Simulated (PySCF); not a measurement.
One of the candidates below gave these computed data.

All candidates are C3H6Cl2.

| technique | computed result |
| --- | --- |
| Dipole | 2.25 D [CAM-B3LYP/aug-cc-pVTZ] |
| UV, first state | lowest singlet excitation: 7.03 eV (176 nm, f = 0.001) [TDDFT CAM-B3LYP/aug-cc-pVTZ] |
| Triplet | lowest triplet excitation (Tamm–Dancoff): 6.34 eV [TDA CAM-B3LYP/aug-cc-pVTZ] |
| 1H NMR | chemical shifts (computed TMS as zero) by class: 5.67 (1 H), 2.09 (2 H), 1.06 (3 H) ppm [GIAO PBE0/pcSseg-2] |
| Polarisability | 66.9 au [CAM-B3LYP/aug-cc-pVTZ] |
| NMR, other nuclei | isotropic shieldings of nuclei other than C and H, by class: 680 (2 Cl) ppm [GIAO PBE0/pcSseg-2] |
| Rotational structure | rotational constants A, B, C: 3.704, 2.338, 1.509 GHz [PBE0-D3(BJ)/def2-TZVP] |
| UV, strongest line | among the 10 lowest singlet transitions: S5 at 7.86 eV (158 nm, f = 0.034) [TDDFT CAM-B3LYP/aug-cc-pVTZ] |
| 13C NMR | chemical shifts (computed TMS as zero) by class: 89.7 (1 C), 42.7 (1 C), 14.1 (1 C) ppm [GIAO PBE0/pcSseg-2] |

Gas-phase values; electronic properties from PySCF, density fitting. Levels stand in brackets. One conformer (not necessarily the lowest) at the PBE0-D3(BJ)/def2-TZVP geometry, without solvent, vibrations or thermal averaging. Each NMR value is the plain mean over a class of atoms that symmetry, rotation or inversion makes alike.

Question: Which candidate is it?
A. `C[C@@H](Cl)CCl` (1,2-dichloropropane)
B. `ClCCCCl` (1,3-dichloropropane)
C. `CCC(Cl)Cl` (1,1-dichloropropane)

Answer: C. It is `CCC(Cl)Cl`. Numbering: `[CH3:1][CH2:2][CH:3]([Cl:4])[Cl:5]`. Its formula, C3H6Cl2, gives 0 degrees of unsaturation, so no ring and no π bond. 3 carbons fall into 3 classes; from least to most shielded: CHCl2 carbon [C3] (89.7 ppm), chain CH2 carbon [C2] (42.7 ppm), methyl carbon [C1] (14.1 ppm). Hydrogen classes from least to most shielded: 1 H on a CHCl2 carbon, C3 (5.67 ppm), 2 H on a chain CH2 carbon, C2 (2.09 ppm), 3 H on a methyl carbon, C1 (1.06 ppm, a mean of values up to 0.7 ppm apart in this geometry). The other shieldings belong to: 680 ppm, alkyl chlorine [Cl4/Cl5]. The optimised geometry has point group C1 and is an asymmetric top. NMR values of atoms bound to several Cl lack the spin–orbit term that these neighbours bring.

The others, at the same levels:
- `C[C@@H](Cl)CCl` fails: its computed 13C shifts are 63.0 (1 C), 55.5 (1 C), 24.0 (1 C) ppm, 1H shifts are 3.95 (1 H), 3.78 (1 H), 3.26 (1 H), 1.52 (3 H) ppm and lowest singlet excitation is 7.25 eV (171 nm, f = 0.017) (against 7.03 eV).
- `ClCCCCl` fails: it has 2 carbon classes against 3; its computed 13C shifts are 46.5 (2 C), 39.2 (1 C) ppm, 1H shifts are 3.82 (4 H), 1.93 (2 H) ppm and lowest singlet excitation is 7.33 eV (169 nm, f = 0.004) (against 7.03 eV).

Each candidate is one conformer, not necessarily the lowest. The conformers computed, where there is a choice (atom-mapped SMILES and torsion angles):
- `[CH3:1][CH2:2][CH:3]([Cl:4])[Cl:5]`: C1–C2–C3–Cl4 64°
- `[CH3:1][C@@H:2]([Cl:3])[CH2:4][Cl:5]`: C1–C2–C4–Cl5 66°
- `[Cl:1][CH2:2][CH2:3][CH2:4][Cl:5]`: Cl1–C2–C3–C4 63°, C2–C3–C4–Cl5 64°

Wall time of the runs with 11 atoms in the input: PBE0/pcSseg-2 NMR shielding (3 runs), 18 to 37 s each; PBE0-D3(BJ)/def2-TZVP geometry optimisation, 64 s; TDDFT CAM-B3LYP/aug-cc-pVTZ (3 runs), 40 to 80 s each. They ran on one thread of AMD EPYC 9R45 or Arm Neoverse V1. The times give a sense of scale, and aren't a controlled comparison. The hosts were shared with other jobs.
